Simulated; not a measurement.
Trial structure: [propane]+ (intended: bonds 2 C–C, 8 C–H), every atom displaced at random, sigma 0.10 A.

```xyz
11

C      1.1388     0.5322    -0.2121
C      0.1548    -0.6870    -0.0982
C     -1.2232     0.0561     0.3868
H      2.0656     0.0826    -0.6657
H      0.7249     1.0851    -1.1732
H      1.3512     0.9892     0.6145
H      0.4153    -1.1729     0.6291
H      0.1536    -1.1831    -0.8717
H     -1.8577    -0.7216     0.7002
H     -1.1359     0.3603     1.2274
H     -1.7875     0.6592    -0.5372
```
Charge +1, spin multiplicity 2.

### Question
Where does a relaxation with PBE0-D3(BJ)/def2-TZVP, unrestricted as run take it?

### Answer
After 11 energy evaluations the energy has fallen by 95.4 kcal/mol and the intended bonds are there. The end point (C2v): minimum.

Final geometry:
```xyz
11

C      1.0128     0.5684    -0.2854
C      0.1443    -0.7207    -0.0661
C     -1.1424     0.0792     0.3449
H      1.9102    -0.0402    -0.5734
H      0.6977     1.1872    -1.1206
H      1.2188     1.1323     0.6197
H      0.5216    -1.3401     0.7435
H      0.0040    -1.2852    -0.9843
H     -1.7288    -0.8662     0.4899
H     -1.0585     0.6147     1.2860
H     -1.5796     0.6708    -0.4542
```

At the end point <S²> = 0.75. Bonds are judged by distance (1.2 times the sum of covalent radii, 1.32 for bridging hydrogen, 1.5 where pieces are held stiffly; atoms across a flat four-ring of two O, N, S or halogen bridges, and doubly bridged s-block atoms, are not joined).
